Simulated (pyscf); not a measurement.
H₃C–Zn–SH + H₂Se -> H₃C–Zn–SeH + H₂S, a four-centre exchange (singlet surface; S–Zn, H–Se broken, Se–Zn, H–S formed). Single points on ωB97X-D3(BJ)/def2-SVP structures (PySCF, gas phase). Energies in kcal/mol from the separated reactants.

Small-basis levels: PySCF, no dispersion term, spherical d functions. AM1 to PM7: differences of heats of formation from MOPAC, which are fitted to 298 K values and so differ in kind from electronic energies by zero-point and thermal terms. Cost: rough CPU time at the saddle relative to B3LYP/6-31G*+LANL2DZ, from one job on a shared machine, so ratios of up to about 2 don't rank the levels.

```tsv
level	barrier	reaction energy	cost
HF/STO-3G	27.4	-15.5	0.1
BP86/6-31G*+LANL2DZ	-1.4	-5.8	1
B3LYP/STO-3G	7.1	-6.7	2
B3LYP/3-21G	-5.2	+0.5	0.7
B3LYP/6-31G*+LANL2DZ	4.9	-6.0	1
B3LYP/6-311+G**+LANL2DZ	7.3	-3.0	1
PM6	25.0	+3.1	–
ωB97M-D3(BJ)/def2-TZVP	8.5	-3.6	–
```

Against the last row the barrier runs from -13.7 (B3LYP/3-21G) to +18.9 kcal/mol (HF/STO-3G). At BP86/6-31G*+LANL2DZ, B3LYP/3-21G this geometry lies under one side, so the entry may be no barrier of that level: it is a single point on another level's saddle. ωB97M-D3(BJ)/def2-TZVP has limits of its own. On the reactant side the descent ends in an adduct with a Se–Zn contact, 9.1 kcal/mol under the separated species and 13.2 kcal/mol under the saddle at ωB97X-D3(BJ)/def2-TZVP. On the product side the descent ends in a bound adduct (not fully relaxed), 8.7 kcal/mol under the separated products and 17.4 kcal/mol under the saddle at ωB97X-D3(BJ)/def2-TZVP. What is counted as formed (Se–Zn) is already present as a longer contact in the reactant adduct; forming that adduct is a step of its own. At ωB97X-D3(BJ)/def2-TZVP the barrier from the zero used here is 4.0 kcal/mol. One saddle was located; it need not be the lowest between these sides. In the def2 sets elements up to Kr have no core potential.
